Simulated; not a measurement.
# Molecular dynamics of CH₆AlF

Input:

```yaml
crystal:
  periodic: [false, false, false]
  atoms:
    - { symbol: Al, position_ang: [-0.348, -1.165, 0.1734] }
    - { symbol: C, position_ang: [-0.0032, 1.0838, -0.0905] }
    - { symbol: H, position_ang: [-1.0547, -2.0083, -0.8993] }
    - { symbol: H, position_ang: [-0.668, -1.4615, 1.6489] }
    - { symbol: H, position_ang: [0.9145, 0.0498, -0.2836] }
    - { symbol: F, position_ang: [1.6666, -0.8985, -0.3873] }
    - { symbol: H, position_ang: [0.5558, 1.703, 0.6141] }
    - { symbol: H, position_ang: [-1.0431, 1.0966, 0.276] }
    - { symbol: H, position_ang: [-0.0198, 1.6001, -1.0517] }
magnetization:
  spin_polarized: true
basis:
  gaussian: { orbitals: "6-31G*" }
hamiltonian:
  xc: pbe
  dispersion: d4
md:
  timestep: 0.5
  n_steps: 150
  ensemble: nve
  temperature: 300.0
  initial_velocities: maxwell_boltzmann
  seed: 863973
```

Command:

```bash
$ dft run input.yaml --threads 1 --pin off --max-ram 2048MiB --backend cpu --events-out ev --progress --plain --runs-dir out
```

It starts from a rough guess of a transition structure, not a stationary point.

Output, in part (step lines, the closing report, with atoms numbered from 0):

```
md step     0: t =     0.00 fs  T =   300.0 K  F+E_penalty+E_count = -10439.41892940 eV  E_kin = 0.271446 eV  conserved = -10439.14748341 eV  (26 SCF iters)
md step     1: t =     0.50 fs  T =   278.0 K  F+E_penalty+E_count = -10439.39884873 eV  E_kin = 0.251500 eV  conserved = -10439.14734825 eV  (29 SCF iters)
md step     2: t =     1.00 fs  T =   248.1 K  F+E_penalty+E_count = -10439.37148146 eV  E_kin = 0.224471 eV  conserved = -10439.14701077 eV  (29 SCF iters)
md step     3: t =     1.50 fs  T =   215.5 K  F+E_penalty+E_count = -10439.34157787 eV  E_kin = 0.194967 eV  conserved = -10439.14661134 eV  (29 SCF iters)
md step     4: t =     2.00 fs  T =   186.6 K  F+E_penalty+E_count = -10439.31508184 eV  E_kin = 0.168824 eV  conserved = -10439.14625735 eV  (30 SCF iters)
md step     5: t =     2.50 fs  T =   167.3 K  F+E_penalty+E_count = -10439.29741122 eV  E_kin = 0.151399 eV  conserved = -10439.14601238 eV  (29 SCF iters)
md step     6: t =     3.00 fs  T =   161.9 K  F+E_penalty+E_count = -10439.29237362 eV  E_kin = 0.146468 eV  conserved = -10439.14590601 eV  (29 SCF iters)
md step     7: t =     3.50 fs  T =   172.1 K  F+E_penalty+E_count = -10439.30162514 eV  E_kin = 0.155680 eV  conserved = -10439.14594526 eV  (29 SCF iters)
[... lines left out ...]
Total energy: -10440.57575973 eV, -383.6840822938 hartree
Atom 0 at     0.096409    -1.438414     0.080578 Å, force    -6.046120     1.650001     0.618946 eV/Å
Atom 1 at    -0.616915     2.493353    -0.061235 Å, force     3.111745     0.456334    -1.132404 eV/Å
Atom 2 at    -0.958452    -1.494797    -1.114462 Å, force    -0.095832    -0.190217    -0.058228 eV/Å
Atom 3 at    -0.289417    -0.807745     1.443814 Å, force    -0.081090     0.086181     0.754660 eV/Å
Atom 4 at     0.518549     2.399680    -0.437341 Å, force    -2.270854    -0.197080     0.737536 eV/Å
Atom 5 at     1.541893    -1.755208    -0.261135 Å, force     6.211112    -1.492161    -1.308596 eV/Å
Atom 6 at    -0.574499     3.139023     0.807833 Å, force    -0.279459     0.743445     0.160500 eV/Å
Atom 7 at    -1.037714     1.581406     0.269204 Å, force    -0.252802    -1.681552     0.384038 eV/Å
Atom 8 at    -1.206190     2.831854    -0.906655 Å, force    -0.296700     0.625049    -0.156453 eV/Å
Dipole moment:    -0.124740    -0.022048     0.100813 e Å
```

The steps, from the saved trajectory:

| time (fs) | T (K) | potential energy less start (eV) | conserved less start (meV/atom) |
| --- | --- | --- | --- |
| 0.0 | 300 | 0.000 | 0.00 |
| 2.5 | 167 | 0.122 | 0.16 |
| 5.0 | 277 | 0.021 | 0.07 |
| 7.5 | 354 | -0.049 | -0.01 |
| 10.0 | 367 | -0.059 | 0.16 |
| 12.5 | 625 | -0.294 | -0.01 |
| 15.0 | 786 | -0.439 | 0.11 |
| 17.5 | 1049 | -0.679 | -0.10 |
| 20.0 | 1047 | -0.674 | 0.28 |
| 22.5 | 1590 | -1.169 | -0.20 |
| 25.0 | 1690 | -1.257 | 0.13 |
| 27.5 | 1763 | -1.325 | -0.13 |
| 30.0 | 1532 | -1.113 | 0.14 |
| 32.5 | 1602 | -1.178 | -0.07 |
| 35.0 | 1481 | -1.067 | 0.14 |
| 37.5 | 1707 | -1.273 | -0.09 |
| 40.0 | 1967 | -1.508 | -0.04 |
| 42.5 | 2101 | -1.629 | 0.09 |
| 45.0 | 2189 | -1.712 | -0.24 |
| 47.5 | 1858 | -1.409 | 0.10 |
| 50.0 | 1765 | -1.326 | -0.02 |
| 52.5 | 1521 | -1.103 | 0.22 |
| 55.0 | 1728 | -1.294 | -0.22 |
| 57.5 | 1561 | -1.138 | 0.27 |
| 60.0 | 1720 | -1.286 | -0.10 |
| 62.5 | 1697 | -1.263 | 0.17 |
| 65.0 | 2074 | -1.606 | -0.02 |
| 67.5 | 2188 | -1.709 | -0.04 |
| 70.0 | 2095 | -1.626 | -0.16 |
| 72.5 | 1771 | -1.330 | 0.09 |
| 75.0 | 1580 | -1.157 | 0.17 |

The run went to its last step. The conserved energy stayed within 0.32 meV per atom of its start (net change 0.17 meV per atom), so the integration is sound. The system heated up, since it started high on the potential surface and ran downhill. A run of 0.075 ps of so small a system gives no equilibrium averages. The orbitals stay closed-shell, which can raise the energy where a bond breaks towards radicals; this wasn't checked here.

The step under study would form Al1–F6, C2–H5 and break Al1–C2, H5–F6. These pairs go: Al1–F6 2.11 → 1.52 Å, C2–H5 1.40 → 1.20 Å, Al1–C2 2.29 → 4.00 Å, H5–F6 1.21 → 4.28 Å. In the last frame they stand as after the step (other bonds may differ from the relaxed reactants and products). Also parted: Al1–H5 1.81 → 3.90 Å. It ends as AlFH2 + CH4. Pairs count as bonded within 1.25 times the sum of covalent radii (0.12 Å more for H–H).

Last frame:

```xyz
9
Properties=species:S:1:pos:R:3
Al 0.096 -1.438 0.081
C -0.617 2.493 -0.061
H -0.959 -1.495 -1.115
H -0.289 -0.808 1.444
H 0.518 2.400 -0.437
F 1.542 -1.755 -0.261
H -0.575 3.139 0.808
H -1.038 1.581 0.269
H -1.206 2.832 -0.907
```

Run time: 8.6 min on 1 thread of Intel(R) Xeon(R) Platinum 8259CL CPU @ 2.50GHz (Skylake/Cascade Lake) (shared host), peak memory 0.17 GiB.
